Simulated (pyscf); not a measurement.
# Concerted two-bond exchange: `[BH2][N]=[NH]` + `[H][H]` → `[BH2][N]=[NH]` + `[H][H]`

Gas phase, singlet surface, charge 0. Bonds broken: H3–B5, H6–H8. Bonds formed: H3–H6, B5–H8. Optimised with ωB97X-D3(BJ)/def2-SVP in PySCF.

Transition state (Å):

```xyz
8

N     -0.2017     0.8259     0.0155
N     -0.3795     0.9392    -1.2035
H      0.7587    -0.7512     1.2983
H     -0.6122     0.0100    -1.6391
B     -0.3337    -0.5308     0.6578
H     -0.1306    -0.5164     1.9133
H     -0.6043    -1.5693     0.0997
H     -1.1880    -0.4104     1.6112
```

One imaginary mode, 1015i cm⁻¹; descent along it reached the two sides named.

```
bond   change  reactant side (Å)  saddle  product side
-----  ------  -----------------  ------  ------------
H3–B5  breaks              1.203   1.285         1.592
H6–H8  breaks              0.766   1.105         1.891
H3–H6   forms                2.8   1.106         0.790
B5–H8   forms                2.8   1.286         1.212
```

The product-side lengths are for a geometry in which the new H₂ still lies close to boron, not for the separated products, which are the same molecules as the reactants.

Electronic energies relative to the separated reactants (kJ/mol):

| level | barrier | reaction energy | reverse barrier |
|---|---|---|---|
| ωB97X-D3(BJ)/def2-TZVP | 111.2 | 0.0 | 111.2 |
| PBE/def2-TZVP | 109.2 | 0.0 | 109.2 |
| r²SCAN/def2-TZVP | 112.7 | 0.0 | 112.7 |
| B3LYP-D3(BJ)/def2-TZVP | 126.4 | 0.0 | 126.4 |
| PBE0-D3(BJ)/def2-TZVP | 102.1 | 0.0 | 102.1 |
| M06-2X/def2-TZVP | 125.6 | 0.0 | 125.6 |
| ωB97M-D3(BJ)/def2-TZVP | 111.6 | 0.0 | 111.6 |
| HF/def2-TZVP | 163.8 | 0.0 | 163.8 |

With ωB97M-D3(BJ)/def2-TZVP energies and thermal terms (ideal gas, 1 atm, RRHO with modes under 100 cm⁻¹ raised to 100, one conformer, R ln 2 for chiral ones without a mode under 150 cm⁻¹), in kJ/mol:

```json
[
 {"T (K)": "298", "ΔH‡": "121.4", "ΔG‡": "157.7", "ΔH": "0.0", "ΔG": "0.0"},
 {"T (K)": "600", "ΔH‡": "115.8", "ΔG‡": "197.0", "ΔH": "0.0", "ΔG": "0.0"},
 {"T (K)": "900", "ΔH‡": "113.6", "ΔG‡": "238.2", "ΔH": "0.0", "ΔG": "0.0"},
 {"T (K)": "1200", "ΔH‡": "113.4", "ΔG‡": "279.7", "ΔH": "0.0", "ΔG": "0.0"}
]
```

At the saddle there is also a short B–H contact that neither side keeps. H₂B–N=NH lies 252.5 kJ/mol over its isomer HN=B–NH₂ (electronic energy, ωB97M-D3(BJ)/def2-TZVP). One saddle was located; it need not be the lowest between these sides.
